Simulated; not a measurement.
Run this with the program through its Python package and show what comes out.

Script `c4h7fo_opt.py`:
```python
import itertools

import dft as az
from ase.data import atomic_numbers, covalent_radii
import numpy as np

GEOMETRY = """
C     1.60830   -0.59870    0.17410
C     0.54200   -0.20260   -0.81300
O     0.48300   -0.71190   -1.93290
C    -0.48500    0.80850   -0.36760
C    -1.54480    0.12500    0.46170
F    -1.02280   -0.16580    1.68480
H     2.07320    0.29610    0.59530
H     2.38100   -1.18020   -0.33670
H     1.17140   -1.20720    0.96880
H     0.01670    1.60170    0.19520
H    -0.92860    1.25860   -1.26220
H    -2.40120    0.78610    0.62060
H    -1.89310   -0.80950    0.01190
"""

system = az.Crystal.molecule()
for line in GEOMETRY.strip().splitlines():
    symbol, *xyz = line.split()
    system = system.atom(symbol, [float(v) for v in xyz])

job = (
    system.calculation()
    .basis(gaussian="cc-pVDZ")
    .functional("pbe0")
)
symbols = [site.symbol for site in system.cartesian_sites]
start = np.array([site.position_ang for site in system.cartesian_sites], dtype=float)
def progress(event):
    if event["event"] == "relax_step":
        row = event["data"]
        print(f"step {row['step']:3d}  E = {row['lagrangian_ev']:.6f} eV  largest force component {row['allowed_force_max_ev_ang']:.4f} eV/A")


data = job.relax(force_tolerance=0.01).session().plan().execute(on_event=progress).report
end = np.array(data["positions_ang"])

print(f"E = {data['free_energy_ev']:.6f} eV = {data['free_energy_ev'] / 27.211386246:.7f} Ha")
print("converged:", data["converged"], " doubts:", data["published_state_doubts"] or "none")

radius = [covalent_radii[atomic_numbers[s]] for s in symbols]
span = lambda where, i, j: np.linalg.norm(where[i] - where[j])
bonded = [(i, j) for i, j in itertools.combinations(range(len(symbols)), 2) if min(span(start, i, j), span(end, i, j)) < 1.2 * (radius[i] + radius[j])]
print("pair        before    after (A)")
for i, j in bonded:
    print(f"{symbols[i]}{i}-{symbols[j]}{j}".ljust(10), f"{span(start, i, j):8.4f} {span(end, i, j):8.4f}")
```

```console
$ python c4h7fo_opt.py
step   1  E = -9016.441946 eV  largest force component 1.5695 eV/A
step   2  E = -9016.519660 eV  largest force component 0.5101 eV/A
step   3  E = -9016.527094 eV  largest force component 0.3560 eV/A
step   4  E = -9016.534431 eV  largest force component 0.1415 eV/A
step   5  E = -9016.537674 eV  largest force component 0.0716 eV/A
step   6  E = -9016.539558 eV  largest force component 0.0529 eV/A
step   7  E = -9016.541084 eV  largest force component 0.0451 eV/A
step   8  E = -9016.540818 eV  largest force component 0.2319 eV/A
step   9  E = -9016.542777 eV  largest force component 0.0612 eV/A
step  10  E = -9016.543336 eV  largest force component 0.1186 eV/A
step  11  E = -9016.544003 eV  largest force component 0.0366 eV/A
step  12  E = -9016.544028 eV  largest force component 0.0336 eV/A
step  13  E = -9016.544106 eV  largest force component 0.0748 eV/A
step  14  E = -9016.544429 eV  largest force component 0.0395 eV/A
step  15  E = -9016.544491 eV  largest force component 0.0170 eV/A
step  16  E = -9016.544528 eV  largest force component 0.0046 eV/A
E = -9016.544552 eV = -331.3519006 Ha
converged: True  doubts: none
pair        before    after (A)
C0-C1        1.5061   1.5030
C0-H6        1.0928   1.1024
C0-H7        1.0937   1.0966
C0-H8        1.0921   1.1013
C1-O2        1.2317   1.2112
C1-C3        1.5085   1.5222
C3-C4        1.5093   1.5167
C3-H9        1.0944   1.1014
C3-H10       1.0953   1.1004
C4-F5        1.3613   1.3880
C4-H11       1.0935   1.1020
C4-H12       1.0940   1.1025
```

What to keep in mind:
- Total energies depend on the basis set; only differences at equal settings carry meaning.
- The end point is the stationary point reached from this start; no frequency run checks that it is a minimum, and the basis set is modest.
- Hardware and time: 71 s on 1 thread of Intel(R) Xeon(R) 6975P-C (Granite Rapids), with other jobs on the host, peak memory 0.35 GiB.

(Lines on the test bed's own set-up are left out of the output.)
